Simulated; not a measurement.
The input, for the program:

```yaml
crystal:
  periodic: [false, false, false]
  atoms:
    - {symbol: Se, position_ang: [0.000000, 0.000000, 0.000000]}
    - {symbol: Mg, position_ang: [0.000000, 0.000000, 4.416000]}
basis:
  gaussian: {orbitals: aug-cc-pVDZ}
total_charge: 1
magnetization: {spin_polarized: true, initial_magnetization: 7}
correlation: {method: bccd, electrons: outside_noble_gas}
```

```sh
$ dft run in.yaml --threads 1 --pin off --events-out ev --progress --plain --max-ram 2393MiB
```

What does the program do with this input?

Converged. The settings were drawn as a stress test.
```
672 factors; integrals over basis functions are off by at most 2.6e-4 eV
mean field evaluation 1: about -70703.8552 eV, gradient 1.0e1 eV
mean field evaluation 2: about -70703.8591 eV, gradient 1.0e1 eV
mean field evaluation 4: about -70705.5719 eV, gradient 7.3e-1 eV
mean field evaluation 8: about -70705.6224 eV, gradient 2.6e-1 eV
mean field evaluation 16: about -70705.6595 eV, gradient 1.7e-2 eV
mean field evaluation 32: about -70705.8265 eV, gradient 8.7e-1 eV
mean field evaluation 64: about -70705.6595 eV, gradient 8.2e-4 eV
mean field evaluation 96: about -70705.9915 eV, gradient 3.8e-1 eV
mean field evaluation 128: about -70705.6595 eV, gradient 3.7e-4 eV
mean field evaluation 160: about -70705.6595 eV, gradient 1.2e-2 eV
mean field evaluation 192: about -70705.6595 eV, gradient 2.5e-4 eV
mean field evaluation 224: about -70704.5572 eV, gradient 6.5e-1 eV
mean field evaluation 256: about -70703.9404 eV, gradient 2.6e0 eV
mean field evaluation 288: about -70702.2676 eV, gradient 3.8e0 eV
mean field evaluation 320: about -70705.9927 eV, gradient 9.7e-2 eV
mean field evaluation 352: about -70705.2354 eV, gradient 1.1e0 eV
mean field evaluation 384: about -70705.6572 eV, gradient 3.1e-1 eV
mean field evaluation 416: about -70704.5447 eV, gradient 4.9e-1 eV
mean field evaluation 448: about -70700.6999 eV, gradient 4.0e0 eV
mean field evaluation 480: about -70703.2869 eV, gradient 1.6e0 eV
mean field evaluation 512: about -70703.7006 eV, gradient 1.4e-1 eV
mean field evaluation 544: about -70702.5750 eV, gradient 3.9e-3 eV
mean field evaluation 576: about -70705.9932 eV, gradient 4.1e-2 eV
mean field evaluation 608: about -70705.6010 eV, gradient 1.6e0 eV
mean field evaluation 640: about -70702.5707 eV, gradient 1.9e-2 eV
mean field -70705.99339184 eV, -2598.3973309065 hartree, gradient 1.1e-6 eV, S^2 15.751141; 18 other end points of the search recorded, 0 dependent functions left out
determinant -70705.99339184 eV, -2598.3973309065 hartree, with singles and doubles -70706.90667638 eV, -2598.4308934942 hartree
determinant -70705.65950910 eV, -2598.3850609421 hartree, with singles and doubles -70706.72110269 eV, -2598.4240737869 hartree
determinant -70704.97586807 eV, -2598.3599375976 hartree, with singles and doubles -70705.72160298 eV, -2598.3873428500 hartree
determinant -70704.57551566 eV, -2598.3452249179 hartree, with singles and doubles -70705.44238950 eV, -2598.3770819439 hartree
determinant -70704.35449963 eV, -2598.3371027286 hartree, with singles and doubles -70705.56853382 eV, -2598.3817176622 hartree
determinant -70703.70089741 eV, -2598.3130832902 hartree, with singles and doubles -70704.59892451 eV, -2598.3460851774 hartree
determinant -70702.82753349 eV, -2598.2809877581 hartree, with singles and doubles -70703.80283309 eV, -2598.3168293573 hartree
determinant -70702.57502830 eV, -2598.2717083633 hartree, with singles and doubles -70703.41774960 eV, -2598.3026777999 hartree
determinant -70705.99339184 eV, -2598.3973309065 hartree, with singles and doubles -70706.92005553 eV, -2598.4313851689 hartree
determinant -70705.65950910 eV, -2598.3850609421 hartree, with singles and doubles -70706.73335793 eV, -2598.4245241586 hartree
19 core orbitals not correlated: weight in the atoms' cores, before any rotation towards them, 1.000 or more for the frozen orbitals, at most 0.000 for the correlated occupied ones
reference -70705.99339184 eV, -2598.3973309065 hartree; 7, 0 occupied and 37, 44 virtual orbitals, 672 factors
second order -0.68100937 eV of doubles, -0.00000000 eV of singles
cycle   1  -0.92653586 eV  change    1.3e-4 eV  update   1.2e-3
cycle   2  -0.92632145 eV  change    2.1e-4 eV  update   3.6e-4
cycle   3  -0.92634063 eV  change   -1.9e-5 eV  update   9.1e-5
cycle   4  -0.92635261 eV  change   -1.2e-5 eV  update   2.9e-5
cycle   5  -0.92635056 eV  change    2.1e-6 eV  update   8.5e-6
Total energy: -70706.91974240 eV, -2598.4313736615 hartree
```

Cost: a run of the BCCD/aug-cc-pVDZ calculation behind this (2 atoms in its input) took 22 s of wall time on one thread of Arm Neoverse V1. The host was shared, so the time is rough. The program was a development build.
